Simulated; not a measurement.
# CH2BN: molecular dynamics, part 2 of 2

Purpose: to follow the molecule's vibrations and see whether its bonds hold. The start is relaxed first. Runs: 100 steps of 0.25 fs under a Langevin thermostat at 100 K; 100 steps of 0.5 fs under a Langevin thermostat, set from 200 K to 10 K by a schedule; 100 steps of 0.25 fs at constant energy, with velocities drawn for 400 K. SMILES of the start: B#CN.

RKS PBE-D4/def2-SVP.

### Step 11. Run 3

100 steps of 0.25 fs at constant energy, with velocities drawn for 400 K, starting from the last frame of an earlier run, with new velocities. H is given a mass of 3.016 u.

input.yaml

```yaml
crystal:
  periodic: [false, false, false]
  atoms:
    - { symbol: B, position_ang: [-1.90765, -0.132952, 0.940265] }
    - { symbol: C, position_ang: [-0.555934, -0.361662, 0.381039] }
    - { symbol: "N", position_ang: [0.488345, 0.0697, -0.274984] }
    - { symbol: H, position_ang: [0.596001, 0.216103, -1.282102] }
    - { symbol: H, position_ang: [1.304509, 0.398158, 0.286142] }
basis:
  gaussian: { orbitals: def2-SVP }
hamiltonian:
  xc: pbe
  dispersion: d4
md:
  timestep: 0.25
  n_steps: 100
  ensemble: nve
  temperature: 400.0
  initial_velocities: maxwell_boltzmann
  seed: 127501
  masses: [{ species: H, mass: 3.016 }]
scf:
  lower_state_search: "off"
```

The run is started by

```
$ dft run input.yaml --threads 1 --pin off --max-ram 2048MiB --backend cpu --events-out ev --progress --plain --runs-dir out
```

The log of the run, cut to the lines that bear on the results:

```text
Warning: RAYON_NUM_THREADS=1 ignored (pool sized by the plan → 1); use --threads N
[...]
Functional definition: PBE
[...]
600 factors; their error is unknown
[...]
mean field -3223.57359104 eV, -118.4641444540 hartree, gradient 5.5e-6 eV, S^2 0.000000; 0 other end points of the search recorded, 0 dependent functions left out
[...]
reference -3223.57361938 eV, -118.4641454955 hartree; 10, 10 occupied and 42, 42 virtual orbitals, 600 factors
md step     0: t =     0.00 fs  T =   400.0 K  F+E_penalty+E_count = -3223.63804946 eV  E_kin = 0.155112 eV  conserved = -3223.48293747 eV  (19 SCF iters)
[...]
md step    12: t =     3.00 fs  T =   251.4 K  F+E_penalty+E_count = -3223.58035397 eV  E_kin = 0.097478 eV  conserved = -3223.48287575 eV  (23 SCF iters)
[...]
md step    24: t =     6.00 fs  T =   116.0 K  F+E_penalty+E_count = -3223.52781016 eV  E_kin = 0.044978 eV  conserved = -3223.48283180 eV  (23 SCF iters)
[...]
md step    36: t =     9.00 fs  T =   205.7 K  F+E_penalty+E_count = -3223.56267287 eV  E_kin = 0.079773 eV  conserved = -3223.48290031 eV  (23 SCF iters)
[...]
md step    48: t =    12.00 fs  T =   228.5 K  F+E_penalty+E_count = -3223.57147076 eV  E_kin = 0.088611 eV  conserved = -3223.48286018 eV  (23 SCF iters)
md step    49: t =    12.25 fs  T =   230.2 K  F+E_penalty+E_count = -3223.57211594 eV  E_kin = 0.089263 eV  conserved = -3223.48285342 eV  (23 SCF iters)
```

### Step 12. More of the same log: dynamics from the last frame of an earlier run

Output, continued, cut to the lines that bear on the results:

```text
md step    50: t =    12.50 fs  T =   233.0 K  F+E_penalty+E_count = -3223.57318938 eV  E_kin = 0.090342 eV  conserved = -3223.48284708 eV  (23 SCF iters)
[...]
md step    62: t =    15.50 fs  T =   395.7 K  F+E_penalty+E_count = -3223.63633725 eV  E_kin = 0.153446 eV  conserved = -3223.48289165 eV  (23 SCF iters)
[...]
md step    74: t =    18.50 fs  T =   478.3 K  F+E_penalty+E_count = -3223.66843444 eV  E_kin = 0.185483 eV  conserved = -3223.48295097 eV  (23 SCF iters)
[...]
md step    86: t =    21.50 fs  T =   292.2 K  F+E_penalty+E_count = -3223.59614105 eV  E_kin = 0.113305 eV  conserved = -3223.48283634 eV  (23 SCF iters)
[...]
md step    98: t =    24.50 fs  T =   263.9 K  F+E_penalty+E_count = -3223.58525959 eV  E_kin = 0.102340 eV  conserved = -3223.48292003 eV  (23 SCF iters)
[...]
md step    99: t =    24.75 fs  T =   259.5 K  F+E_penalty+E_count = -3223.58357199 eV  E_kin = 0.100648 eV  conserved = -3223.48292384 eV  (23 SCF iters)
[...]
md step   100: t =    25.00 fs  T =   253.6 K  F+E_penalty+E_count = -3223.58127035 eV  E_kin = 0.098344 eV  conserved = -3223.48292616 eV  (23 SCF iters)
Total energy: -3223.58129859 eV, -118.4644277014 hartree
Atom 0 at    -1.836977    -0.113043     0.953236 Å, force    -1.043667     0.239572     0.448328 eV/Å
Atom 1 at    -0.594733    -0.399226     0.291053 Å, force     0.857366    -0.295571     0.390458 eV/Å
Atom 2 at     0.486493     0.103184    -0.219010 Å, force    -0.313993    -0.297468    -1.044699 eV/Å
Atom 3 at     0.508078     0.069414    -1.266311 Å, force     0.784765     0.486706     0.586919 eV/Å
Atom 4 at     1.302238     0.467579     0.322265 Å, force    -0.284470    -0.133238    -0.381007 eV/Å
Dipole moment:     1.012400    -0.009605    -0.439472 e Å
Checks for a lower state left out: stability, starts, cluster_reference, orbital_swaps, neighbouring_geometries, increment
```

Run time: 43 s. Hardware: 1 thread of Arm Neoverse V2, shared host; peak memory 0.075 GiB.

### Step 13. The trajectory

One step in 4; energies are changes from step 0:

```
time (fs)  T (K)  potential energy change (meV/atom)  total energy change (meV/atom)
      0.0    400                                 0.0                            0.00
      1.0    388                                 0.9                            0.00
      2.0    334                                 5.2                            0.00
      3.0    251                                11.5                            0.01
      4.0    172                                17.7                            0.02
      5.0    124                                21.5                            0.02
      6.0    116                                22.0                            0.02
      7.0    139                                20.2                            0.02
      8.0    175                                17.5                            0.01
      9.0    206                                15.1                            0.01
     10.0    223                                13.7                            0.01
     11.0    227                                13.4                            0.01
     12.0    229                                13.3                            0.02
     13.0    243                                12.2                            0.02
     14.0    285                                 8.9                            0.02
     15.0    355                                 3.5                            0.01
     16.0    434                                -2.7                            0.00
     17.0    489                                -6.9                            0.00
     18.0    495                                -7.4                           -0.01
     19.0    451                                -3.9                            0.00
     20.0    379                                 1.6                            0.01
     21.0    314                                 6.7                            0.02
     22.0    278                                 9.5                            0.02
     23.0    270                                10.1                            0.01
     24.0    269                                10.2                            0.01
     25.0    254                                11.4                            0.00
```

time (fs), T (K) and a bar:
```
      0.0        400 ######################
      1.0        388 #####################
      2.2        315 ################
      3.2        230 #########
      4.2        156 ###
      5.5        115 
      6.5        125 #
      7.5        157 ###
      8.8        199 #######
      9.8        220 ########
     10.8        227 #########
     12.0        229 #########
     13.0        243 ##########
     14.2        300 ##############
     15.2        375 ####################
     16.2        452 ##########################
     17.5        499 ##############################
     18.5        478 ############################
     19.5        416 ########################
     20.8        328 #################
     21.8        284 #############
     22.8        270 ############
     24.0        269 ############
     25.0        254 ###########
```

### Step 14. Snapshots as a file

Extended XYZ, with forces in eV/Å:

```xyz
5
time_fs=3.0 T=251 dE=0.0577
B    -1.919   -0.130    0.951    0.524    0.047   -0.220
C    -0.563   -0.372    0.383    0.418    0.175   -0.960
N     0.494    0.071   -0.271   -1.170   -0.127   -0.329
H     0.653    0.234   -1.315   -0.720   -0.443    0.917
H     1.288    0.404    0.252    0.948    0.348    0.592
5
time_fs=6.2 T=120 dE=0.1088
B    -1.926   -0.126    0.961    0.736   -0.014   -0.327
C    -0.567   -0.382    0.378    0.459    0.372   -0.944
N     0.493    0.072   -0.268   -0.919   -0.039   -0.762
H     0.691    0.239   -1.322   -1.029   -0.585    1.260
H     1.298    0.421    0.232    0.753    0.266    0.772
5
time_fs=9.5 T=216 dE=0.0713
B    -1.926   -0.122    0.967    0.899   -0.077   -0.416
C    -0.568   -0.389    0.365    0.049    0.366   -0.635
N     0.485    0.072   -0.269    0.555    0.477    0.602
H     0.696    0.225   -1.291   -0.960   -0.472    0.320
H     1.330    0.446    0.236   -0.543   -0.293    0.130
5
time_fs=12.5 T=233 dE=0.0649
B    -1.918   -0.119    0.970    0.928   -0.111   -0.449
C    -0.568   -0.392    0.348   -0.380    0.252   -0.206
N     0.481    0.076   -0.266    1.070    0.585    2.012
H     0.672    0.198   -1.254   -0.552   -0.217   -1.173
H     1.347    0.461    0.245   -1.067   -0.510   -0.183
5
time_fs=15.5 T=396 dE=0.0017
B    -1.904   -0.117    0.969    0.756   -0.099   -0.395
C    -0.571   -0.394    0.329   -0.604    0.089    0.274
N     0.484    0.083   -0.253    0.719    0.383    1.400
H     0.632    0.164   -1.246   -0.217   -0.066   -1.273
H     1.334    0.462    0.250   -0.655   -0.308   -0.006
5
time_fs=18.8 T=466 dE=-0.0254
B    -1.881   -0.116    0.964    0.278   -0.017   -0.193
C    -0.579   -0.395    0.312   -0.302   -0.043    0.594
N     0.491    0.093   -0.229   -0.710   -0.318   -1.471
H     0.582    0.126   -1.274    0.102    0.097    0.446
H     1.303    0.455    0.257    0.633    0.280    0.624
5
time_fs=22.0 T=278 dE=0.0473
B    -1.857   -0.115    0.958   -0.436    0.122    0.142
C    -0.588   -0.397    0.299    0.409   -0.146    0.560
N     0.493    0.100   -0.216   -1.429   -0.743   -2.648
H     0.536    0.091   -1.288    0.524    0.354    1.339
H     1.290    0.456    0.282    0.932    0.414    0.607
5
time_fs=25.0 T=254 dE=0.0568
B    -1.837   -0.113    0.953   -1.044    0.240    0.448
C    -0.595   -0.399    0.291    0.857   -0.296    0.391
N     0.486    0.103   -0.219   -0.314   -0.297   -1.045
H     0.508    0.069   -1.266    0.785    0.487    0.587
H     1.302    0.468    0.322   -0.284   -0.133   -0.381
```

On run 3: The temperature starts at 400 K and averages 349 K in the second half, where it ranges from 233 to 499 K. The total energy strays from its start by at most 0.02 meV/atom, 0.1 % of the mean kinetic energy, which is good for a step of 0.25 fs. No bond forms or breaks.

### Step 15. What came out

This closing draws on all 2 parts.

| quantity | value |
| --- | --- |
| relaxation of the start | 6 moves, 0.565 eV lower |
| run 1: length | 100 steps of 0.25 fs |
| run 1: temperature, first and last step | 80 and 73 K |
| run 1: temperature, second half | mean 93 K, from 56 to 143 K |
| run 1: potential energy, second half | +5 meV/atom from this run's first step |
| run 1: bonds formed or broken | 0 |
| run 2: length | 100 steps of 0.5 fs |
| run 2: temperature, first and last step | 160 and 138 K |
| run 2: temperature, second half | mean 143 K, from 120 to 173 K |
| run 2: potential energy, second half | +4 meV/atom from this run's first step |
| run 2: bonds formed or broken | 0 |
| run 3: length | 100 steps of 0.25 fs |
| run 3: temperature, first and last step | 400 and 254 K |
| run 3: temperature, second half | mean 349 K, from 233 to 499 K |
| run 3: potential energy, second half | +4 meV/atom from this run's first step |
| run 3: largest change of the total energy | 0.02 meV/atom |
| run 3: bonds formed or broken | 0 |

**Reading.** Mean temperatures of the second halves: 93 K, 143 K, 349 K. No bond formed or broke in any run. Averages from a run of 25 fs with 5 atoms are rough.
